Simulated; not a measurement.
# A rate constant, worked out

An elementary step of CH$_{7}$BO, closed shell (CH₄O ([CH3][OH]) + BH₃ → CH₅BO ([BH2][O][CH3]) + H₂; B–H, H–O broken or loosened, B–O, H–H formed or tightened). The start structure is the complex of the reactants, bound by 0.86 eV, and the electronic barrier above it is 1.141 eV by CCSD(T) at an estimated basis limit (MP2 extrapolated from triple and quadruple zeta, plus CCSD(T) − MP2 in triple zeta). Computed with an electronic-structure code (basis: def2-TZVPP and def2-QZVPP); correlated methods freeze the cores. Extrapolation: Hartree–Fock as exp(−7.88 √X), correlation as X^−2.97. Harmonic wavenumbers at PBE0-D4/def2-TZVP, in cm⁻¹:

Start: 144, 202, 290, 553, 634, 908, 951, 1046, 1136, 1168, 1180, 1189, 1199, 1369, 1465, 1480, 1500, 2452, 2522, 2555, 3067, 3155, 3190, 3840.

Saddle: 1332i, 183, 214, 336, 791, 903, 1045, 1063, 1095, 1155, 1182, 1203, 1248, 1362, 1479, 1489, 1493, 2044, 2206, 2572, 2663, 3025, 3098, 3137.

Problem. Work out the transition-state-theory rate constant at 400 K from these numbers alone (harmonic vibrations; rotation, path degeneracy and anharmonicity left out), and the Wigner tunnelling factor. Use 1 cm⁻¹ = 1.2398 × 10⁻⁴ eV and k_B = 8.617 × 10⁻⁵ eV/K.

Solution. Zero-point energies, half the sums: start 37195/2 cm⁻¹ = 2.3058 eV; saddle, real modes only, 34986/2 cm⁻¹ = 2.1689 eV.
Barrier with zero-point energy: 1.141 + 2.1689 − 2.3058 = 1.0041 eV.
k_BT = 0.03447 eV, so the barrier is 29.13 k_BT.
Vibrational partition functions from the zero-point level, ln q = −Σ ln(1 − exp(−hν/k_BT)): start 2.448, saddle 1.949.
k = (k_BT/h) exp(ln q‡ − ln q) exp(−E0/k_BT), with log₁₀(k_BT/h in s⁻¹) = 12.92: log₁₀ k = 12.92 + (-0.499 − 29.13)/2.3026 = 0.05, so k ≈ 1 × 10^(0) s⁻¹.
Wigner factor: 1 + (hν‡/k_BT)²/24 = 1 + (4.79)²/24 = 1.96, too large for this simple formula to be trusted. A change of 1 kcal/mol (0.043 eV) in the barrier would change k by a factor of 3.5 at this temperature.

No T1 diagnostic of these runs exceeds 0.015.

The step is the kind of ligand exchange by which a precursor binds to a hydroxyl group, or is hydrolysed, in atomic layer deposition of oxides.

Labels in which every atom is bracketed show which atoms are joined, not bond orders.

For scale, one of the runs: CCSD(T)/def2-TZVPP, 191 basis functions, launched by `dft run in.yaml --threads 2 --pin off --events-out ev --progress --plain --max-ram 4352MiB`. Time: 39 s of wall clock on 2 CPU threads of an Arm Neoverse V2; the host was shared. Peak host memory: 2.2 GiB.
